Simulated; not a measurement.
Rock-salt PbTe: Voigt–Reuss–Hill shear modulus by level of theory

No measured value is used here.

```tsv
level (code)	value (GPa)	cell (Å³/atom)
LDA	29.4	32.46
PBE	24.0	35.44
PBE+SOC	22.4	35.33
PBEsol	27.3	33.43
PBEsol+SOC	25.8	33.24
r²SCAN	26.2	34.88
B3LYP (VWN-RPA form)	23.6	36.98
HSE06	26.6	34.61
```

Density-functional levels without +SOC have no spin–orbit coupling. PBE+SOC was run with Fermi–Dirac smearing of 0.05 eV, the other levels with fixed occupations. Each level is taken at its own relaxed cell. Cutoffs and k meshes differ between the levels. The program's density-functional and Hartree–Fock values are scalar-relativistic unless marked +SOC, with PAW data made under PBE.

The program is an electronic-structure code.
